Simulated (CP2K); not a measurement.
# MNDOD run of C2H3P (1-phosphapropyne)

Aim: the vertical electron affinity of C2H3P (1-phosphapropyne) at MNDOD, from 2 runs. The job is set up through an ASE script.

The results are computed with CP2K 2026.2.

2 further runs of the same task are left out: 1 that didn't finish, 1 set aside as unsound or not needed.

### 1 The molecule

C2H3P has 6 atoms, charge 0, and is taken as a singlet. SMILES: `CC#P`. The coordinates come from a GFN2-xTB relaxation.

Bond lengths: C1–C2 1.441 Å, C2–P3 1.552 Å, C1–H4 1.092 Å, C1–H5 1.092 Å, C1–H6 1.092 Å. Angles: C1–C2–P3 179.7°, C2–C1–H4 110.3°, C2–C1–H5 110.4°, C2–C1–H6 110.4°, H4–C1–H5 108.6°, H4–C1–H6 108.6°, H5–C1–H6 108.6°.

### 2 Energy and forces at MNDOD

File molecule.xyz:

```xyz
6

C     -0.307070     0.378420    -0.252970
C      0.501330    -0.611540     0.412090
P      1.366720    -1.683000     1.126570
H     -1.115860    -0.102770    -0.806950
H      0.299170     0.955060    -0.954190
H     -0.744280     1.063820     0.475440
```

File run.py:

```python
import numpy as np
from ase.io import read
from ase.calculators.cp2k import CP2K

atoms = read("molecule.xyz")
atoms.set_cell([18.5, 18.7, 18.1])
atoms.center()
inp = """
&FORCE_EVAL
  METHOD QUICKSTEP
  &DFT
    CHARGE 0
    MULTIPLICITY 1
    &QS
      METHOD MNDOD
      EPS_DEFAULT 1.0E-10
      &SE
        &COULOMB
          CUTOFF [angstrom] 50
          RC_RANGE [angstrom] 0
        &END COULOMB
        &EXCHANGE
          CUTOFF [angstrom] 50
          RC_RANGE [angstrom] 0
        &END EXCHANGE
      &END SE
    &END QS
    &POISSON
      PERIODIC NONE
      POISSON_SOLVER ANALYTIC
    &END POISSON
    &SCF
      SCF_GUESS ATOMIC
      EPS_SCF 1.0E-06
      MAX_SCF 50
      &OT ON
        MINIMIZER DIIS
        PRECONDITIONER FULL_ALL
      &END OT
      &OUTER_SCF
        EPS_SCF 1.0E-06
        MAX_SCF 10
      &END OUTER_SCF
    &END SCF
    &PRINT
      &MOMENTS
        PERIODIC F
        REFERENCE COM
        MAX_MOMENT 1
      &END MOMENTS
      &MO_CUBES
        NLUMO 5
        NHOMO -1
        WRITE_CUBE F
      &END MO_CUBES
      &HIRSHFELD OFF
      &END HIRSHFELD
    &END PRINT
  &END DFT
  &SUBSYS
  &END SUBSYS
&END FORCE_EVAL
"""
calculator = CP2K(command="cp2k.psmp -s", label="run", inp=inp, basis_set=None, basis_set_file=None, potential_file=None, pseudo_potential=None, xc=None, cutoff=None, max_scf=None, charge=None, uks=False,
            force_eval_method=None, print_level="LOW", poisson_solver=None, stress_tensor=False)
atoms.calc = calculator
e = atoms.get_potential_energy()
f = atoms.get_forces()
print(f"energy = {e:.6f} eV")
print("forces (eV/angstrom):")
for s, v in zip(atoms.get_chemical_symbols(), f):
    print(f"{s:2s} {v[0]:10.5f} {v[1]:10.5f} {v[2]:10.5f}")
```

Run with:

```
$ OMP_NUM_THREADS=1 python run.py
```

Output:

```text
energy = -430.894021 eV
forces (eV/angstrom):
C     0.36674   -0.45929    0.29430
C     2.44790   -3.04897    2.02676
P    -2.12111    2.63824   -1.75391
H    -0.68723   -0.28175   -0.47906
H     0.40019    0.53346   -0.59695
H    -0.40649    0.61830    0.50885
```

run.out:

```text
CP2K| version string:                                       CP2K version 2026.2
 CP2K| Input file name                                                   run.inp

[... 22 lines left out ...]
 *** WARNING in qs_kind_types.F:2264 :: Information provided in the input ***
[... 86 lines left out ...]
  Heat of formation [kcal/mol]:                                48.49055544936066
[... 21 lines left out ...]
  *** SCF run converged in     4 steps ***
[... 11 lines left out ...]
  outer SCF iter =    2 RMS gradient =   0.10E-05 energy =        -15.8350645812
[... 3 lines left out ...]
 SE_DIPOLE| Moment [a.u.]           0.07786770      -0.09294681       0.06344682
[... 3 lines left out ...]
 *** WARNING in qs_scf_post_se.F:140 :: Printing of MO cube files not ***
[... 28 lines left out ...]
 -------------------------------------------------------------------------------
```

Run time: 1.8 s. Hardware: 1 thread of Arm Neoverse N1, shared host; peak memory 0.14 GiB.

### 3 The doublet anion, same level

molecule.xyz is that of step 2.

File calc.py:

```python
import numpy as np
from ase.io import read
from ase.calculators.cp2k import CP2K

atoms = read("molecule.xyz")
atoms.set_cell([18.5, 18.7, 18.1])
atoms.center()
inp = """
&FORCE_EVAL
 METHOD Quickstep
 &DFT
  CHARGE -1
  MULTIPLICITY 2
  UNRESTRICTED_KOHN_SHAM T
  ! Quickstep
  &QS
   METHOD MNDOD
   EPS_DEFAULT 1.0E-10
   &SE
    &COULOMB
     CUTOFF [angstrom] 50
     RC_RANGE [angstrom] 0
    &END COULOMB
    &EXCHANGE
     CUTOFF [angstrom] 50
     RC_RANGE [angstrom] 0
    &END EXCHANGE
   &END SE
  &END QS
  &POISSON
   PERIODIC NONE
   POISSON_SOLVER ANALYTIC
  &END POISSON
  ! SCF settings
  &SCF
   SCF_GUESS ATOMIC
   EPS_SCF 1.0E-06
   MAX_SCF 50
   &OT
    MINIMIZER DIIS
    PRECONDITIONER FULL_SINGLE_INVERSE
   &END OT
   &OUTER_SCF
    EPS_SCF 1.0E-06
    MAX_SCF 5
   &END OUTER_SCF
  &END SCF
  &PRINT
   &MOMENTS
    PERIODIC F
    REFERENCE COM
    MAX_MOMENT 1
   &END MOMENTS
   &MO_CUBES
    NLUMO 3
    NHOMO -1
    WRITE_CUBE F
   &END MO_CUBES
   &HIRSHFELD OFF
   &END HIRSHFELD
  &END PRINT
 &END DFT
 ! atoms, cell and kinds
 &SUBSYS
 &END SUBSYS
&END FORCE_EVAL
"""
calc = CP2K(command="cp2k.psmp -s", label="job", inp=inp, basis_set=None, basis_set_file=None, potential_file=None, pseudo_potential=None, xc=None, cutoff=None, max_scf=None, charge=None, uks=False,
            force_eval_method=None, print_level="LOW", poisson_solver=None, stress_tensor=False)
atoms.calc = calc
print("E / eV:", round(atoms.get_potential_energy(), 6))
forces = atoms.get_forces()
print(np.array2string(forces, precision=5, suppress_small=True))
print("largest force / (eV/A): %.4f" % np.linalg.norm(forces, axis=1).max())
```

Run with:

```
$ OMP_NUM_THREADS=1 python calc.py
```

Output:

```text
E / eV: -430.90206
[[ 1.2184  -1.39887  0.96628]
 [ 0.29022 -0.24058  0.21862]
 [-0.28664  0.35971 -0.24021]
 [-0.99015 -0.14665 -0.69662]
 [ 0.35599  0.65155 -0.74583]
 [-0.58781  0.77485  0.49776]]
largest force / (eV/A): 2.0917
```

job.out:

```text
CP2K| version string:                                       CP2K version 2026.2
 CP2K| Input file name                                                   job.inp

[... 19 lines left out ...]
 *** WARNING in qs_kind_types.F:2264 :: Information provided in the input ***
[... 98 lines left out ...]
  Heat of formation [kcal/mol]:                               124.97292833101443
[... 33 lines left out ...]
  Heat of formation [kcal/mol]:                                48.30540208784497
[... 30 lines left out ...]
  Total energy [eV]:                                         -430.90205983690004
[... 7 lines left out ...]
 SE_DIPOLE| Dipole type                                             non-periodic
[... 4 lines left out ...]
 *** WARNING in qs_scf_post_se.F:140 :: Printing of MO cube files not ***
[... 28 lines left out ...]
 -------------------------------------------------------------------------------
```

It took 3.6 s on 1 thread of Arm Neoverse N1, shared host; peak memory 0.14 GiB.

### 4 Summary of results

Level: MNDOD.

| quantity | value |
| --- | --- |
| singlet C2H3P: total energy | -15.83506 Eh |
| singlet C2H3P: dipole moment | 0.35 D |
| singlet C2H3P: heat of formation | 48.5 kcal/mol |
| doublet anion: total energy | -15.83536 Eh |
| doublet anion: heat of formation | 48.3 kcal/mol |
| vertical electron affinity (to the doublet anion) | 0.008 eV |

What this shows: At fixed nuclei the extra electron is bound by 0.01 eV (0.8 kJ/mol). A minimal valence basis can't be trusted even for the sign of an electron affinity.
